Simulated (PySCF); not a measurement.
# Spin–spin coupling constants

Molfile (atoms numbered from 1):
```
C4H7N
     RDKit          3D

 12 12  0  0  0  0  0  0  0  0999 V2000
    1.7714    0.4591    0.0087 C   0  0  0  0  0  0  0  0  0  0  0  0
    0.4963   -0.0192    0.5650 C   0  0  0  0  0  0  0  0  0  0  0  0
   -0.1075   -0.1219    1.6605 N   0  0  0  0  0  0  0  0  0  0  0  0
   -0.8251   -0.5937    0.4076 C   0  0  1  0  0  0  0  0  0  0  0  0
   -2.0136    0.1821   -0.0919 C   0  0  0  0  0  0  0  0  0  0  0  0
    1.5879    1.2460   -0.7392 H   0  0  0  0  0  0  0  0  0  0  0  0
    2.4157    0.8553    0.8062 H   0  0  0  0  0  0  0  0  0  0  0  0
    2.2910   -0.3618   -0.5096 H   0  0  0  0  0  0  0  0  0  0  0  0
   -0.9155   -1.6867    0.3120 H   0  0  0  0  0  0  0  0  0  0  0  0
   -2.9402   -0.1534    0.4006 H   0  0  0  0  0  0  0  0  0  0  0  0
   -2.1475    0.0505   -1.1780 H   0  0  0  0  0  0  0  0  0  0  0  0
   -1.8930    1.2571    0.1097 H   0  0  0  0  0  0  0  0  0  0  0  0
  1  2  1  0
  2  3  2  0
  3  4  1  0
  4  5  1  0
  4  2  1  0
  1  6  1  0
  1  7  1  0
  1  8  1  0
  4  9  1  1
  5 10  1  0
  5 11  1  0
  5 12  1  0
M  END
```

Indirect spin–spin couplings were computed at B3LYP/pcJ-1 (spin–dipole term only in couplings to heteroatoms) (PySCF 2.14.0 with density-fitted response routines) on a PBE0-D3(BJ)/def2-SVP structure, for the isolated molecule, without vibrational or relativistic corrections. Couplings are averaged over pairs made equivalent by symmetry, fast rotation or ring inversion, so a value needn't be that of the named pair in this geometry, while other rotamers aren't included; one pair stands for each set, and the list holds those of at least 1.5 Hz over up to four bonds.

Isotopes: 13C, 1H, 15N.

```json
{"pair": "C1, C2", "bonds": "1", "J (Hz)": "61.3"}
{"pair": "C1, H6", "bonds": "1", "J (Hz)": "?"}
{"pair": "C2, N3", "bonds": "1", "J (Hz)": "7.8"}
{"pair": "C2, C4", "bonds": "1", "J (Hz)": "33.9"}
{"pair": "N3, C4", "bonds": "1", "J (Hz)": "?"}
{"pair": "C4, C5", "bonds": "1", "J (Hz)": "?"}
{"pair": "C4, H9", "bonds": "1", "J (Hz)": "179.9"}
{"pair": "C5, H10", "bonds": "1", "J (Hz)": "132.0"}
{"pair": "C1, N3", "bonds": "2", "J (Hz)": "-3.4"}
{"pair": "C1, C4", "bonds": "2", "J (Hz)": "2.2"}
{"pair": "C2, C5", "bonds": "2", "J (Hz)": "-1.6"}
{"pair": "C2, H6", "bonds": "2", "J (Hz)": "?"}
{"pair": "N3, C5", "bonds": "2", "J (Hz)": "-2.2"}
{"pair": "N3, H9", "bonds": "2", "J (Hz)": "-3.8"}
{"pair": "C4, H10", "bonds": "2", "J (Hz)": "-4.8"}
{"pair": "C5, H9", "bonds": "2", "J (Hz)": "11.0"}
{"pair": "H6, H7", "bonds": "2", "J (Hz)": "-16.4"}
{"pair": "H10, H11", "bonds": "2", "J (Hz)": "?"}
{"pair": "C2, H10", "bonds": "3", "J (Hz)": "?"}
{"pair": "N3, H6", "bonds": "3", "J (Hz)": "-1.7"}
{"pair": "C4, H6", "bonds": "3", "J (Hz)": "2.9"}
{"pair": "H9, H10", "bonds": "3", "J (Hz)": "?"}
```

Task: Estimate the withheld couplings, with signs.

Result: 
- 1J(C1,H6) = 137.0 Hz (bond length 1.101 Å, sp3 carbon)
- 1J(N3,C4) = 12.8 Hz (bond length 1.519 Å)
- 1J(C4,C5) = 49.9 Hz (bond length 1.505 Å)
- 2J(C2,H6) = -8.6 Hz (mean over equivalent pairs that range from -9.6 to -6.6 Hz in this conformer)
- 2J(H10,H11) = -14.7 Hz
- 3J(C2,H10) = 4.5 Hz (mean over equivalent pairs that range from 1.4 to 10.1 Hz in this conformer)
- 3J(H9,H10) = 5.4 Hz (mean over equivalent pairs that range from 1.1 to 12.0 Hz in this conformer)

The B3LYP/pcJ-1 indirect spin-spin coupling run behind this (12 atoms in its input) needed 19 s of wall time on one thread (processor not recorded).
